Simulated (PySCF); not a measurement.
PySCF input (M06-L/def2-TZVPD):

```python
from pyscf import gto, scf, dft

mol = gto.M(
    atom='''
    O     0.36963845    0.69252623   -1.55316292
    C     0.12783134    0.25596502   -0.54776687
    S    -0.19364496   -0.48553451    0.89295304
    H    -0.62577635    0.69255211    1.42465592
    ''',
    basis='def2-tzvpd',
    charge=1,
    spin=0,
    verbose=4,
)

mf = dft.RKS(mol, xc='m06l').density_fit(auxbasis='def2-universal-jkfit')
mf.grids.level = 4
mf.conv_tol = 1e-9
mf.max_cycle = 100
mf.max_memory = 1500
mf.kernel()
if not mf.converged:
    mf = mf.newton()
    mf.kernel(mf.make_rdm1())
mf.analyze()
```

Part of the output, from the end of the SCF to MO #107 of 132:

```
Extra cycle  E= -511.836551178334  delta_E= 7.01e-11  |g|= 2.27e-05  |ddm|= 2.68e-05
converged SCF energy = -511.836551178334
**** SCF Summaries ****
Total Energy =                        -511.836551178334446
Nuclear Repulsion Energy =              86.843852765978042
One-electron Energy =                 -867.962227261978342
Two-electron Energy =                  269.281823317665783
Two-electron Coulomb Energy =          309.024168814753239
DFT Exchange-Correlation Energy =      -39.742345497087456
HOMO-LUMO gap [eV] =                     5.093855650357321
**** MO energy ****
MO #1   energy= -88.8758446618201  occ= 2
MO #2   energy= -19.3448155581362  occ= 2
MO #3   energy= -10.4890969549106  occ= 2
MO #4   energy= -8.23499615801059  occ= 2
MO #5   energy= -6.1479687406677   occ= 2
MO #6   energy= -6.14172550280798  occ= 2
MO #7   energy= -6.1357513543407   occ= 2
MO #8   energy= -1.40273668829303  occ= 2
MO #9   energy= -1.07464531450582  occ= 2
MO #10  energy= -0.808548994893897 occ= 2
MO #11  energy= -0.748612553938556 occ= 2
MO #12  energy= -0.721671690182039 occ= 2
MO #13  energy= -0.72073504090157  occ= 2
MO #14  energy= -0.649439663631846 occ= 2
MO #15  energy= -0.554420653287984 occ= 2
MO #16  energy= -0.367224909322079 occ= 0
MO #17  energy= -0.324688782560214 occ= 0
MO #18  energy= -0.28318585638262  occ= 0
MO #19  energy= -0.241318728632548 occ= 0
MO #20  energy= -0.145192339459877 occ= 0
MO #21  energy= -0.121547583771057 occ= 0
MO #22  energy= -0.110844943893059 occ= 0
MO #23  energy= -0.110484304749968 occ= 0
MO #24  energy= -0.100135284013637 occ= 0
MO #25  energy= -0.0696781077611345 occ= 0
MO #26  energy= -0.0681175724397521 occ= 0
MO #27  energy= -0.0587094832630179 occ= 0
MO #28  energy= -0.0189963604129519 occ= 0
MO #29  energy= -0.00553560053321359 occ= 0
MO #30  energy= -0.00363915348374078 occ= 0
MO #31  energy= 0.0186434039769618 occ= 0
MO #32  energy= 0.0307426059116761 occ= 0
MO #33  energy= 0.0481652271314875 occ= 0
MO #34  energy= 0.0544789987211196 occ= 0
MO #35  energy= 0.0553489570637276 occ= 0
MO #36  energy= 0.0823744794073712 occ= 0
MO #37  energy= 0.0883321887070249 occ= 0
MO #38  energy= 0.138970357163213  occ= 0
MO #39  energy= 0.144259754791335  occ= 0
MO #40  energy= 0.156744961438119  occ= 0
MO #41  energy= 0.167533088107591  occ= 0
MO #42  energy= 0.168189023913074  occ= 0
MO #43  energy= 0.173144877623064  occ= 0
MO #44  energy= 0.192891712245196  occ= 0
MO #45  energy= 0.204135973156349  occ= 0
MO #46  energy= 0.213485752593761  occ= 0
MO #47  energy= 0.218866390538298  occ= 0
MO #48  energy= 0.23255566158571   occ= 0
MO #49  energy= 0.279577946507917  occ= 0
MO #50  energy= 0.317000727520064  occ= 0
MO #51  energy= 0.326436891471804  occ= 0
MO #52  energy= 0.335901530389089  occ= 0
MO #53  energy= 0.363683869379581  occ= 0
MO #54  energy= 0.391179220478155  occ= 0
MO #55  energy= 0.418479472995781  occ= 0
MO #56  energy= 0.448274377131337  occ= 0
MO #57  energy= 0.465113538301993  occ= 0
MO #58  energy= 0.466188852010167  occ= 0
MO #59  energy= 0.50490457998461   occ= 0
MO #60  energy= 0.557630029114545  occ= 0
MO #61  energy= 0.563895007606211  occ= 0
MO #62  energy= 0.589806874633103  occ= 0
MO #63  energy= 0.651599103030798  occ= 0
MO #64  energy= 0.655214290527209  occ= 0
MO #65  energy= 0.664063709878113  occ= 0
MO #66  energy= 0.858580318660449  occ= 0
MO #67  energy= 0.864962752182094  occ= 0
MO #68  energy= 0.87479588352323   occ= 0
MO #69  energy= 0.939106271615557  occ= 0
MO #70  energy= 1.14401805124412   occ= 0
MO #71  energy= 1.18184726252481   occ= 0
MO #72  energy= 1.21266049158398   occ= 0
MO #73  energy= 1.31420119513626   occ= 0
MO #74  energy= 1.32003610980027   occ= 0
MO #75  energy= 1.33043032595035   occ= 0
MO #76  energy= 1.33682220497182   occ= 0
MO #77  energy= 1.35420244688475   occ= 0
MO #78  energy= 1.35566217174548   occ= 0
MO #79  energy= 1.37922828682533   occ= 0
MO #80  energy= 1.41989957194155   occ= 0
MO #81  energy= 1.50245739906796   occ= 0
MO #82  energy= 1.53758047155671   occ= 0
MO #83  energy= 1.55183504198373   occ= 0
MO #84  energy= 1.63690193524977   occ= 0
MO #85  energy= 1.68421334893421   occ= 0
MO #86  energy= 1.69150364468349   occ= 0
MO #87  energy= 1.70577209961598   occ= 0
MO #88  energy= 1.81086185166326   occ= 0
MO #89  energy= 1.87112544556953   occ= 0
MO #90  energy= 1.94225163816512   occ= 0
MO #91  energy= 1.96620568041715   occ= 0
MO #92  energy= 2.13122306214396   occ= 0
MO #93  energy= 2.21313632503229   occ= 0
MO #94  energy= 2.27546115384028   occ= 0
MO #95  energy= 2.2843266344938    occ= 0
MO #96  energy= 2.39626574275678   occ= 0
MO #97  energy= 2.42151279923617   occ= 0
MO #98  energy= 2.46722011407422   occ= 0
MO #99  energy= 2.68685291555178   occ= 0
MO #100 energy= 2.7171535771248    occ= 0
MO #101 energy= 2.73921651795778   occ= 0
MO #102 energy= 2.74813012561843   occ= 0
MO #103 energy= 2.78439674374402   occ= 0
MO #104 energy= 2.78626914550419   occ= 0
MO #105 energy= 2.79363898147625   occ= 0
MO #106 energy= 2.91460994120015   occ= 0
MO #107 energy= 3.02074520087289   occ= 0
```
